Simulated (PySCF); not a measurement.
# H2O: NMR shifts at several levels of theory

How much do the NMR shifts of H2O (`O`) depend on the level of theory, and what does each level cost?

The runs use PySCF 2.14.0, with density-fitted response routines of our own; the level of theory stands in each step. All values are computed, except where a source is named. Atoms are numbered from 0 throughout.

## (1) The starting structure

3 atoms, charge 0, multiplicity 1; geometry from: GFN2-xTB.

Bonds of the start (Å): O0–H1 0.96, O0–H2 0.96.

## (2) Nuclear shieldings: X3LYP/def2-SVP

Job settings and geometry (Å):

```
{"job": {"kind": "nmr", "xc": "X3LYP", "basis": "def2-SVP", "pop": false}, "charge": 0, "multiplicity": 1}
O      0.004291     0.378521    -0.002555
H     -0.768585    -0.189524    -0.011120
H      0.775774    -0.191535     0.001121
```

With the program's defaults for keys left out, this is: GIAO X3LYP/def2-SVP NMR shielding, non-relativistic, gas phase.

The run is started by

```console
OMP_NUM_THREADS=1 python probes_run.py task.json out
```

The driver reads the jobs from task.json and runs them one after another.

Standard output:

```text
coarse grid: 2328 points
cycle   1  E = -76.2232913323  dE =  1.794e-02  |g| = 6.963e-01  |ddm| = 1.393e+00
cycle   2  E = -76.1467853295  dE =  7.651e-02  |g| = 9.499e-01  |ddm| = 1.053e+00
cycle   3  E = -76.3122612333  dE = -1.655e-01  |g| = 2.394e-02  |ddm| = 6.408e-01
cycle   4  E = -76.3123642890  dE = -1.031e-04  |g| = 3.486e-03  |ddm| = 1.420e-02
cycle   5  E = -76.3123662658  dE = -1.977e-06  |g| = 4.160e-04  |ddm| = 2.003e-03
final grid: 21952 points
cycle   6  E = -76.3278977545  dE = -8.009e-06  |g| = 1.179e-03  |ddm| = 7.192e-03
cycle   7  E = -76.3278976051  dE =  1.493e-07  |g| = 1.528e-03  |ddm| = 1.558e-03
cycle   8  E = -76.3278980175  dE = -4.124e-07  |g| = 4.786e-05  |ddm| = 9.509e-04
cycle   9  E = -76.3278980180  dE = -4.622e-10  |g| = 3.813e-06  |ddm| = 3.780e-05
converged SCF energy = -76.3278980180

GIAO shielding tensors (ppm)
atom      isotropic    diamagn.    paramagn.     s11        s22        s33       span
  0 O      344.829     378.833     -34.004    322.060    346.959    365.468     43.408
  1 H       31.467      31.242       0.225     24.414     26.059     43.928     19.514
  2 H       31.466      31.237       0.229     24.413     26.058     43.926     19.513
```

It took 0.4 s on 1 thread, shared host.

The references, computed at this level on geometries of the same kind, shield at (ppm): 1H TMS 31.86, 17O H2O 344.8. Their shielding less the atom's gives the shift. The references are single molecules in the gas phase, so shifts against H2O, NH3, PH3, H3PO4 or CFCl3 are not on the usual liquid scales and can be off by tens of ppm. This molecule is itself the reference for 17O, where its shift is zero by definition. Atoms listed in one row are averaged.

| atoms | environment | σ (ppm) | δ (ppm) |
| --- | --- | --- | --- |
| H1, H2 | hydrogen on an oxygen | 31.47 | 0.39 |
| O0 | oxygen bonded to 2 H | 344.8 | 0.0 |

## (3) NMR shieldings: PW91/def2-SVP

Job settings and geometry (Å):

```
{"job": {"kind": "nmr", "xc": "PW91", "basis": "def2-SVP", "pop": false}, "charge": 0, "multiplicity": 1}
O      0.004291     0.378521    -0.002555
H     -0.768585    -0.189524    -0.011120
H      0.775774    -0.191535     0.001121
```

Level: GIAO PW91/def2-SVP NMR shielding, non-relativistic, gas phase.

Standard output:

```text
coarse grid: 2328 points
cycle   1  E = -76.1950589875  dE =  7.192e-02  |g| = 7.844e-01  |ddm| = 1.422e+00
cycle   2  E = -75.9630323039  dE =  2.320e-01  |g| = 1.335e+00  |ddm| = 1.485e+00
cycle   3  E = -76.3080460266  dE = -3.450e-01  |g| = 3.672e-02  |ddm| = 1.056e+00
cycle   4  E = -76.3083638260  dE = -3.178e-04  |g| = 7.045e-03  |ddm| = 3.870e-02
cycle   5  E = -76.3083714546  dE = -7.629e-06  |g| = 1.296e-03  |ddm| = 3.902e-03
final grid: 21952 points
cycle   6  E = -76.3285865189  dE = -1.233e-05  |g| = 2.490e-03  |ddm| = 1.041e-02
cycle   7  E = -76.3285848790  dE =  1.640e-06  |g| = 3.911e-03  |ddm| = 4.184e-03
cycle   8  E = -76.3285875928  dE = -2.714e-06  |g| = 2.160e-04  |ddm| = 2.591e-03
cycle   9  E = -76.3285876024  dE = -9.617e-09  |g| = 5.435e-06  |ddm| = 1.584e-04
cycle  10  E = -76.3285876024  dE = -4.889e-12  |g| = 9.075e-07  |ddm| = 3.803e-06
converged SCF energy = -76.3285876024

GIAO shielding tensors (ppm)
atom      isotropic    diamagn.    paramagn.     s11        s22        s33       span
  0 O      342.958     378.486     -35.527    319.598    346.719    362.558     42.959
  1 H       31.683      31.350       0.333     24.711     26.468     43.870     19.159
  2 H       31.682      31.345       0.337     24.710     26.467     43.868     19.157
```

Run time: 0.3 s. Hardware: 1 thread, shared host.

Key values: δ O0 0.0, H1 0.01 ppm (means over like atoms).

## (4) Nuclear shieldings: HF/def2-TZVP

Job settings and geometry (Å):

```
{"job": {"kind": "nmr", "xc": "HF", "basis": "def2-TZVP", "pop": false}, "charge": 0, "multiplicity": 1}
O      0.004291     0.378521    -0.002555
H     -0.768585    -0.189524    -0.011120
H      0.775774    -0.191535     0.001121
```

With the program's defaults for keys left out, this is: GIAO HF/def2-TZVP NMR shielding, non-relativistic, gas phase.

Standard output:

```text
final grid: 21952 points
cycle   1  E = -76.0232738024  dE = -1.457e-01  |g| = 4.368e-01  |ddm| = 9.244e-01
cycle   2  E = -76.0491450178  dE = -2.587e-02  |g| = 2.496e-01  |ddm| = 3.039e-01
cycle   3  E = -76.0587275845  dE = -9.583e-03  |g| = 2.561e-02  |ddm| = 1.074e-01
cycle   4  E = -76.0588909199  dE = -1.633e-04  |g| = 5.984e-03  |ddm| = 1.788e-02
cycle   5  E = -76.0589058759  dE = -1.496e-05  |g| = 1.091e-03  |ddm| = 7.282e-03
cycle   6  E = -76.0589065533  dE = -6.774e-07  |g| = 2.049e-04  |ddm| = 1.728e-03
cycle   7  E = -76.0589065805  dE = -2.721e-08  |g| = 2.705e-05  |ddm| = 3.544e-04
cycle   8  E = -76.0589065808  dE = -3.429e-10  |g| = 2.607e-06  |ddm| = 4.127e-05
converged SCF energy = -76.0589065808

GIAO shielding tensors (ppm)
atom      isotropic    diamagn.    paramagn.     s11        s22        s33       span
  0 O      331.245     387.675     -56.430    308.004    324.139    361.593     53.589
  1 H       30.984      29.360       1.624     23.689     25.046     44.217     20.528
  2 H       30.983      29.357       1.626     23.688     25.046     44.215     20.526
```

Run time: 0.1 s. Hardware: 1 thread, shared host.

In short: δ O0 0.0, H1 1.41 ppm (means over like atoms).

## (5) Nuclear shieldings: LDA/def2-TZVP

Job settings and geometry (Å):

```
{"job": {"kind": "nmr", "xc": "LDA", "basis": "def2-TZVP", "pop": false}, "charge": 0, "multiplicity": 1}
O      0.004291     0.378521    -0.002555
H     -0.768585    -0.189524    -0.011120
H      0.775774    -0.191535     0.001121
```

Method: GIAO LDA/def2-TZVP NMR shielding, non-relativistic, gas phase.

Standard output:

```text
coarse grid: 2328 points
cycle   1  E = -75.7898188554  dE =  6.241e-02  |g| = 8.001e-01  |ddm| = 9.655e-01
cycle   2  E = -75.4327825461  dE =  3.570e-01  |g| = 1.593e+00  |ddm| = 1.300e+00
cycle   3  E = -75.9016722831  dE = -4.689e-01  |g| = 4.641e-02  |ddm| = 9.683e-01
cycle   4  E = -75.9021247142  dE = -4.524e-04  |g| = 1.085e-02  |ddm| = 3.426e-02
cycle   5  E = -75.9021429695  dE = -1.826e-05  |g| = 1.900e-03  |ddm| = 4.371e-03
cycle   6  E = -75.9021436317  dE = -6.622e-07  |g| = 5.295e-05  |ddm| = 1.017e-03
final grid: 21952 points
cycle   7  E = -75.9008798821  dE = -1.886e-05  |g| = 5.324e-03  |ddm| = 7.467e-03
cycle   8  E = -75.9008679902  dE =  1.189e-05  |g| = 1.005e-02  |ddm| = 6.536e-03
cycle   9  E = -75.9008843703  dE = -1.638e-05  |g| = 3.449e-04  |ddm| = 4.618e-03
cycle  10  E = -75.9008843875  dE = -1.718e-08  |g| = 3.223e-05  |ddm| = 1.674e-04
cycle  11  E = -75.9008843877  dE = -1.934e-10  |g| = 4.613e-06  |ddm| = 1.656e-05
converged SCF energy = -75.9008843877

GIAO shielding tensors (ppm)
atom      isotropic    diamagn.    paramagn.     s11        s22        s33       span
  0 O      339.223     384.923     -45.700    314.051    340.656    362.962     48.911
  1 H       31.274      29.619       1.655     24.216     25.616     43.989     19.773
  2 H       31.272      29.616       1.657     24.215     25.616     43.987     19.772
```

Run time: 0.3 s. Hardware: 1 thread, shared host.

In short: δ O0 0.0, H1 0.19 ppm (means over like atoms).

## (6) NMR shieldings: PBE/def2-TZVP

Job settings and geometry (Å):

```
{"job": {"kind": "nmr", "xc": "PBE", "basis": "def2-TZVP", "pop": false}, "charge": 0, "multiplicity": 1}
O      0.004291     0.378521    -0.002555
H     -0.768585    -0.189524    -0.011120
H      0.775774    -0.191535     0.001121
```

With the program's defaults for keys left out, this is: GIAO PBE/def2-TZVP NMR shielding, non-relativistic, gas phase.

Standard output:

```text
coarse grid: 2328 points
cycle   1  E = -76.2693649662  dE =  6.412e-02  |g| = 7.863e-01  |ddm| = 9.661e-01
cycle   2  E = -75.9336475889  dE =  3.357e-01  |g| = 1.540e+00  |ddm| = 1.310e+00
cycle   3  E = -76.3778790924  dE = -4.442e-01  |g| = 4.564e-02  |ddm| = 9.770e-01
cycle   4  E = -76.3782991182  dE = -4.200e-04  |g| = 9.740e-03  |ddm| = 3.171e-02
cycle   5  E = -76.3783142036  dE = -1.509e-05  |g| = 1.296e-03  |ddm| = 3.999e-03
cycle   6  E = -76.3783145259  dE = -3.223e-07  |g| = 3.910e-05  |ddm| = 8.004e-04
final grid: 21952 points
cycle   7  E = -76.3764068960  dE = -2.560e-05  |g| = 2.740e-03  |ddm| = 8.237e-03
cycle   8  E = -76.3764054691  dE =  1.427e-06  |g| = 3.871e-03  |ddm| = 3.033e-03
cycle   9  E = -76.3764077945  dE = -2.325e-06  |g| = 7.524e-04  |ddm| = 2.132e-03
cycle  10  E = -76.3764078918  dE = -9.725e-08  |g| = 3.447e-05  |ddm| = 3.472e-04
cycle  11  E = -76.3764078920  dE = -2.223e-10  |g| = 2.616e-06  |ddm| = 1.875e-05
converged SCF energy = -76.3764078920

GIAO shielding tensors (ppm)
atom      isotropic    diamagn.    paramagn.     s11        s22        s33       span
  0 O      334.493     385.812     -51.318    308.058    336.947    358.475     50.417
  1 H       31.790      29.950       1.841     24.872     26.433     44.065     19.193
  2 H       31.789      29.947       1.843     24.871     26.432     44.063     19.192
```

Wall time 0.4 s (1 thread, shared host).

This run: δ O0 0.0, H1 0.09 ppm (means over like atoms).

## (7) Shielding tensors: BLYP/def2-TZVP

Job settings and geometry (Å):

```
{"job": {"kind": "nmr", "xc": "BLYP", "basis": "def2-TZVP", "pop": false}, "charge": 0, "multiplicity": 1}
O      0.004291     0.378521    -0.002555
H     -0.768585    -0.189524    -0.011120
H      0.775774    -0.191535     0.001121
```

With the program's defaults for keys left out, this is: GIAO BLYP/def2-TZVP NMR shielding, non-relativistic, gas phase.

Standard output:

```text
coarse grid: 2328 points
cycle   1  E = -76.3264134792  dE =  7.737e-02  |g| = 8.327e-01  |ddm| = 9.726e-01
cycle   2  E = -75.9142323159  dE =  4.122e-01  |g| = 1.678e+00  |ddm| = 1.453e+00
cycle   3  E = -76.4461200448  dE = -5.319e-01  |g| = 5.474e-02  |ddm| = 1.120e+00
cycle   4  E = -76.4467531885  dE = -6.331e-04  |g| = 1.087e-02  |ddm| = 4.163e-02
cycle   5  E = -76.4467721674  dE = -1.898e-05  |g| = 1.719e-03  |ddm| = 4.406e-03
cycle   6  E = -76.4467727435  dE = -5.760e-07  |g| = 3.564e-05  |ddm| = 1.069e-03
final grid: 21952 points
cycle   7  E = -76.4449427822  dE = -2.340e-05  |g| = 3.236e-03  |ddm| = 8.184e-03
cycle   8  E = -76.4449386999  dE =  4.082e-06  |g| = 5.941e-03  |ddm| = 4.023e-03
cycle   9  E = -76.4449445150  dE = -5.815e-06  |g| = 3.494e-04  |ddm| = 2.870e-03
cycle  10  E = -76.4449445324  dE = -1.742e-08  |g| = 2.857e-05  |ddm| = 1.755e-04
cycle  11  E = -76.4449445326  dE = -1.665e-10  |g| = 3.370e-06  |ddm| = 1.765e-05
converged SCF energy = -76.4449445326

GIAO shielding tensors (ppm)
atom      isotropic    diamagn.    paramagn.     s11        s22        s33       span
  0 O      332.316     385.458     -53.142    305.495    335.337    356.116     50.620
  1 H       31.905      30.041       1.864     25.064     26.682     43.968     18.905
  2 H       31.904      30.038       1.866     25.063     26.682     43.966     18.904
```

Wall time 0.4 s (1 thread, shared host).

Key values: δ O0 0.0, H1 0.19 ppm (means over like atoms).

(Part 1 of 2 ends here.)
